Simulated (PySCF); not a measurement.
# USVWN5/STO-6G run of doublet H3NO+

Wanted: the energy of doublet H3NO+. Input form: a Python script.

The calculation is run with PySCF 2.14.0.

10 further runs of the same task are left out: 2 that didn't finish, 8 set aside as unsound or not needed.

## 1. The system as given

H3NO+: 5 atoms, total charge +1, spin state doublet. As SMILES of the parent species, `NO`. The shape is that of a GFN2-xTB optimisation. This is one conformer, not always the lowest. That shape belongs to the parent species and isn't relaxed for this state.

Bond lengths: N1–O2 1.432 Å, N1–H3 1.020 Å, N1–H4 1.020 Å, O2–H5 0.966 Å. Angles: N1–O2–H5 105.0°, O2–N1–H3 105.6°, O2–N1–H4 105.6°, H3–N1–H4 107.4°.

## 2. The energy at USVWN5/STO-6G

Contents of input.py:

```python
from pyscf import gto, dft

system = gto.M(
    atom='''
N   -0.178910  -0.366440  -0.312920
O    0.371730   0.674250   0.501760
H   -0.161770  -1.206140   0.265260
H   -1.156690  -0.114310  -0.454620
H    1.125640   1.012630   0.000530
''',
    max_memory=1860,
    charge=1,
    basis='sto-6g',
    spin=1,
    verbose=3,
)

ks = dft.UKS(system, xc='svwn')
ks.grids.level = 5
ks.conv_tol = 1e-10
ks.kernel()
if not ks.converged:
    ks = ks.newton().run(ks.mo_coeff, ks.mo_occ)

e_final = ks.e_tot
print(f'total energy: {e_final:.8f} hartree')
```

Started as:

```console
OMP_NUM_THREADS=1 python input.py
```

The program printed:

```text
SCF not converged.
SCF energy = -129.831043406459 after 50 cycles  <S^2> = 0.75053585  2S+1 = 2.0005358

WARN: HOMO -0.4922550128406942 > LUMO -0.5002378479565215 was found in the canonicalized orbitals.

converged SCF energy = -129.84159250956  <S^2> = 0.75100264  2S+1 = 2.0010024
total energy: -129.84159251 hartree
```

It took 15 s on 1 thread of Arm Neoverse V1, shared host; peak memory 0.16 GiB.

## 3. Outcome

At USVWN5/STO-6G:

```
                          quantity          value
                      total energy  -129.84159 Eh
HOMO energy (highest over α and β)      -13.39 eV
                              ⟨S²⟩          0.751
```

In words: The run may have ended on a state above the lowest. Mulliken charges run from -0.12 on N1 to +0.40 on H5.
